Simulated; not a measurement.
Surface energy of relaxed, unreconstructed slabs of hcp Y (J/m²), each level at its own lattice constant:

| face | atoms in the slab | LDA | PBE | PBEsol |
|---|---|---|---|---|
| (0001) | 6 | 1.15 | 1.00 | 1.11 |
| (10-10) | 8 | 1.12 | 0.97 | 1.07 |
| (11-20) | 16 | 1.17 | 1.02 | ? |

Question: Estimate the withheld value from the ratio of PBEsol and PBE on the other faces.

Answer: Ratios: (0001) 1.110, (10-10) 1.103; mean 1.107. For the (11-20) face: 1.02 × 1.107 = 1.13 J/m². The run gives 1.12 J/m².

The lowest value belongs to the (10-10) face at every level.

The program's density-functional and Hartree–Fock values are scalar-relativistic unless marked +SOC, with PAW data made under PBE.

The program is a code for electronic structure.
